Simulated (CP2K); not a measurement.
**SiH (SMILES [SiH]) at MNDO**

Aim: the vertical electron affinity of SiH at MNDO, from 2 runs. 

The calculation is run with CP2K 2026.2.

1 further run of the same task is left out (set aside as unsound or not needed).

**1. Starting point**

SiH: 2 atoms, total charge 0, spin state doublet. As SMILES, `[SiH]`. The coordinates come from a GFN2-xTB relaxation.

Bond lengths: Si1–H2 1.517 Å.

**2. Energy and gradient at MNDO**

The input, molecule.xyz:

```xyz
2

Si     0.000000     0.000000     0.000000
H      0.000000     0.000000     1.516560
```

The input, job.py:

```python
import numpy as np
from ase.io import read
from ase.calculators.cp2k import CP2K

atoms = read("molecule.xyz")
atoms.set_cell([10.0, 10.0, 11.5])
atoms.center()
template = """
&FORCE_EVAL
 METHOD QUICKSTEP
 &DFT
  MULTIPLICITY 2
  UNRESTRICTED_KOHN_SHAM T
  # Quickstep
  &QS
   METHOD MNDO
   EPS_DEFAULT 1.0E-10
   &SE
    &COULOMB
     CUTOFF [angstrom] 50
     RC_RANGE [angstrom] 0
    &END COULOMB
    &EXCHANGE
     CUTOFF [angstrom] 50
     RC_RANGE [angstrom] 0
    &END EXCHANGE
   &END SE
  &END QS
  &POISSON
   PERIODIC NONE
   POISSON_SOLVER ANALYTIC
  &END POISSON
  # self-consistent field
  &SCF
   SCF_GUESS ATOMIC
   EPS_SCF 1.0E-07
   MAX_SCF 50
   &OT
    MINIMIZER DIIS
    PRECONDITIONER FULL_ALL
   &END OT
   &OUTER_SCF
    EPS_SCF 1.0E-07
    MAX_SCF 10
   &END OUTER_SCF
  &END SCF
  # extra output
  &PRINT
   &MOMENTS
    PERIODIC F
    REFERENCE COM
    MAX_MOMENT 1
   &END MOMENTS
   &MO_CUBES
    NLUMO 1
    NHOMO -1
    WRITE_CUBE F
   &END MO_CUBES
   &HIRSHFELD OFF
   &END HIRSHFELD
  &END PRINT
 &END DFT
 &SUBSYS
 &END SUBSYS
&END FORCE_EVAL
"""
calculator = CP2K(command="cp2k.psmp -s", label="mol", inp=template, basis_set=None, basis_set_file=None, potential_file=None, pseudo_potential=None, xc=None, cutoff=None, max_scf=None, charge=None, uks=False,
            force_eval_method=None, print_level="LOW", poisson_solver=None, stress_tensor=False)
atoms.calc = calculator
print("E / eV:", round(atoms.get_potential_energy(), 6))
forces = atoms.get_forces()
print(np.array2string(forces, precision=5, suppress_small=True))
print("largest force / (eV/A): %.4f" % np.linalg.norm(forces, axis=1).max())
```

Launch:

```
$ OMP_NUM_THREADS=1 python job.py
```

Output:

```text
E / eV: -97.633537
[[ 0.       0.       2.14371]
 [-0.      -0.      -2.14371]]
largest force / (eV/A): 2.1437
```

mol.out:

```text
CP2K| version string:                                       CP2K version 2026.2
 CP2K| Input file name                                                   mol.inp

 GLOBAL| Basis set file name                                           BASIS_SET
 GLOBAL| Potential file name                                           POTENTIAL
 GLOBAL| Coordinate file name                                      __STD_INPUT__
 GLOBAL| Method name                                                        CP2K
 GLOBAL| Project name                                                        mol
 GLOBAL| Run type                                                   ENERGY_FORCE
 GLOBAL| FFT library                                                       FFTW3
 GLOBAL| Diagonalization library                                       ScaLAPACK
 GLOBAL| Global print level                                                  LOW
 GLOBAL| Total number of message passing processes                             1
 GLOBAL| Number of threads for this process                                    1
 GLOBAL| CPU model name                                                  UNKNOWN

 GENERATE|  Preliminary Number of Bonds generated:                             0
 GENERATE|  Achieved consistency in connectivity generation.

 *** WARNING in qs_kind_types.F:2264 :: Information provided in the input ***
 *** file regarding BASIS for KIND <Si> will be ignored!                  ***

 *** WARNING in qs_kind_types.F:2264 :: Information provided in the input ***
 *** file regarding BASIS for KIND <H> will be ignored!                   ***

                                   2008 - 2015

 SEMIEMPIRICAL|                             Coulomb Integral cutoff/taper values
 SEMIEMPIRICAL| Cutoff [a.u.]                                             94.486
 SEMIEMPIRICAL| Taper  [a.u.]                                             94.486
 SEMIEMPIRICAL| Range  [a.u.]                                              0.000

 SEMIEMPIRICAL|                            Exchange Integral cutoff/taper values
 SEMIEMPIRICAL| Cutoff [a.u.]                                             94.486
 SEMIEMPIRICAL| Taper  [a.u.]                                             94.486
 SEMIEMPIRICAL| Range  [a.u.]                                              0.000

 TOTAL NUMBERS AND MAXIMUM NUMBERS

  Total number of            - Atomic kinds:                                   2
                             - Atoms:                                          2
                             - Shell sets:                                     3
                             - Shells:                                         3
                             - Primitive Cartesian functions:                 18
                             - Cartesian basis functions:                      5
                             - Spherical basis functions:                      5

  Maximum angular momentum of the orbital basis functions:                     1

 SCF PARAMETERS         Density guess:                                    ATOMIC
                        --------------------------------------------------------
                        max_scf:                                              50
                        max_scf_history:                                       0
                        max_diis:                                              4
                        --------------------------------------------------------
                        eps_scf:                                        1.00E-07
                        eps_scf_history:                                0.00E+00
                        eps_diis:                                       0.00E+00
                        eps_eigval:                                     1.00E-05
                        --------------------------------------------------------
                        level_shift [a.u.]:                             0.000000
                        --------------------------------------------------------
                        Outer loop SCF in use
                        No variables optimised in outer loop
                        eps_scf                                         1.00E-07
                        max_scf                                               10
                        No outer loop optimization
                        step_size                                       5.00E-01

 Extrapolation method: initial_guess

 Spin 1

 Number of electrons:                                                          3
 Number of occupied orbitals:                                                  3
 Number of molecular orbitals:                                                 3

 Spin 2

 Number of electrons:                                                          2
 Number of occupied orbitals:                                                  2
 Number of molecular orbitals:                                                 2

 Number of orbital functions:                                                  5
 Number of independent orbital functions:                                      5

 SCF WAVEFUNCTION OPTIMIZATION

  ----------------------------------- OT ---------------------------------------
  Minimizer      : DIIS                : direct inversion
                                         in the iterative subspace
                                         using   7 DIIS vectors
                                         safer DIIS on
  Preconditioner : FULL_ALL            : diagonalization, state selective
  Precond_solver : DEFAULT
  stepsize       :    0.15000000                  energy_gap     :    0.08000000
  eps_taylor     :   0.10000E-15                  max_taylor     :             4
  ----------------------------------- OT ---------------------------------------

  Step     Update method      Time    Convergence         Total energy    Change
  ------------------------------------------------------------------------------
     1 OT DIIS     0.15E+00    0.0     0.10765561        -3.3622608616 -3.36E+00
     2 OT DIIS     0.15E+00    0.0     0.09746926        -3.4036929152 -4.14E-02
     3 OT DIIS     0.15E+00    0.0     0.05190476        -3.5255447716 -1.22E-01
     4 OT DIIS     0.15E+00    0.0     0.09366703        -3.4497329950  7.58E-02
     5 OT DIIS     0.15E+00    0.0     0.10064489        -3.4638692229 -1.41E-02
     6 OT SD       0.15E+00    0.0     0.09104344        -3.5000133723 -3.61E-02
     7 OT SD       0.15E+00    0.0     0.07473174        -3.5283165626 -2.83E-02
     8 OT DIIS     0.15E+00    0.0     0.06090139        -3.5473128273 -1.90E-02
     9 OT DIIS     0.15E+00    0.0     0.01450352        -3.5853465524 -3.80E-02
    10 OT DIIS     0.15E+00    0.0     0.00964762        -3.5863534972 -1.01E-03
    11 OT DIIS     0.15E+00    0.0     0.00960991        -3.5864267036 -7.32E-05
    12 OT DIIS     0.15E+00    0.0     0.02758821        -3.5792173058  7.21E-03
    13 OT DIIS     0.15E+00    0.0     0.00679325        -3.5869007773 -7.68E-03
    14 OT DIIS     0.15E+00    0.0     0.00374986        -3.5873447203 -4.44E-04
    15 OT DIIS     0.15E+00    0.0     0.00537603        -3.5873844991 -3.98E-05
    16 OT DIIS     0.15E+00    0.0     0.00172836        -3.5877623340 -3.78E-04
    17 OT DIIS     0.15E+00    0.0     0.00154180        -3.5877723480 -1.00E-05
    18 OT SD       0.15E+00    0.0     0.00140042        -3.5879056995 -1.33E-04
    19 OT DIIS     0.15E+00    0.0     0.00118766        -3.5879124805 -6.78E-06
    20 OT DIIS     0.15E+00    0.0     0.00046896        -3.5879553598 -4.29E-05
    21 OT DIIS     0.15E+00    0.0     0.00036708        -3.5879625653 -7.21E-06
    22 OT DIIS     0.15E+00    0.0     0.00023957        -3.5879651584 -2.59E-06
    23 OT DIIS     0.15E+00    0.0     0.00020521        -3.5879655376 -3.79E-07
    24 OT DIIS     0.15E+00    0.0     0.00004526        -3.5879666082 -1.07E-06
    25 OT DIIS     0.15E+00    0.0     0.00003220        -3.5879666180 -9.79E-09
    26 OT DIIS     0.15E+00    0.0     0.00002520        -3.5879666232 -5.21E-09
    27 OT DIIS     0.15E+00    0.0     0.00000498        -3.5879666363 -1.31E-08
    28 OT DIIS     0.15E+00    0.0     0.00000414        -3.5879666363 -7.95E-11
    29 OT DIIS     0.15E+00    0.0     0.00000237        -3.5879666364 -9.58E-11
    30 OT DIIS     0.15E+00    0.0     0.00000212        -3.5879666365 -4.70E-11
    31 OT DIIS     0.15E+00    0.0     0.00000143        -3.5879666367 -2.06E-10
    32 OT DIIS     0.15E+00    0.0     0.00000123        -3.5879666367 -3.64E-11
    33 OT DIIS     0.15E+00    0.0     0.00000036        -3.5879666368 -5.26E-11
    34 OT DIIS     0.15E+00    0.0     0.00000030        -3.5879666368 -1.56E-12
    35 OT DIIS     0.15E+00    0.0     0.00000012        -3.5879666368 -2.89E-12
    36 OT DIIS     0.15E+00    0.0     0.00000008        -3.5879666368 -9.99E-14

  *** SCF run converged in    36 steps ***

  Core-core repulsion energy [eV]:                             30.52522043911060
  Core Hamiltonian energy [eV]:                              -138.23248580143743
  Two-electron integral energy [eV]:                           20.14745588841096
  Electronic energy [eV]:                                    -128.15875785723196

  Total energy [eV]:                                          -97.63353741812136

  Atomic reference energy [eV]:                               101.70528926618167
  Heat of formation [kcal/mol]:                                93.89683569124645

  outer SCF iter =    1 RMS gradient =   0.84E-07 energy =         -3.5879666368
  outer SCF loop converged in   1 iterations or   36 steps

 SE_DIPOLE| Dipole type                                             non-periodic
 SE_DIPOLE| Moment [a.u.]           0.00000120       0.00000002       0.06344647
 SE_DIPOLE| Moment [Debye]          0.00000304       0.00000006       0.16126484
 SE_DIPOLE| Derivative [a.u.]       0.00000000       0.00000000       0.00000000

 *** WARNING in qs_scf_post_se.F:140 :: Printing of MO cube files not ***
 *** implemented for Semi-Empirical method.                           ***

 ENERGY| Total FORCE_EVAL ( QS ) energy [hartree]             -3.587966636786778

 -------------------------------------------------------------------------------
 -                                                                             -
 -                                T I M I N G                                  -
 -                                                                             -
 -------------------------------------------------------------------------------
 SUBROUTINE                       CALLS  ASD         SELF TIME        TOTAL TIME
                                MAXIMUM       AVERAGE  MAXIMUM  AVERAGE  MAXIMUM
 CP2K                                 1  1.0    0.083    0.083    0.911    0.911
 qs_forces                            1  2.0    0.000    0.000    0.813    0.813
 qs_energies                          1  3.0    0.000    0.000    0.811    0.811
 scf_env_do_scf                       1  4.0    0.000    0.000    0.807    0.807
 scf_env_do_scf_inner_loop           36  5.0    0.003    0.003    0.794    0.794
 qs_scf_new_mos                      36  6.0    0.000    0.000    0.744    0.744
 qs_scf_loop_do_ot                   36  7.0    0.000    0.000    0.744    0.744
 ot_scf_mini                         36  8.0    0.001    0.001    0.713    0.713
 dbcsr_multiply_generic            1612 11.3    0.042    0.042    0.659    0.659
 ot_mini                             36  9.0    0.000    0.000    0.507    0.507
 qs_ot_get_derivative                72 10.0    0.001    0.001    0.401    0.401
 qs_ot_get_derivative_diag           68 11.0    0.002    0.002    0.293    0.293
 make_m2s                          3224 12.3    0.022    0.022    0.272    0.272
 multiply_cannon                   1612 12.3    0.116    0.116    0.189    0.189
 make_images                       3224 13.3    0.056    0.056    0.146    0.146
 -------------------------------------------------------------------------------

 -------------------------------------------------------------------------------
```

Run time: 2.2 s. Hardware: 1 thread of Arm Neoverse N1, shared host; peak memory 0.14 GiB.

(Continued in part 2 of 2.)
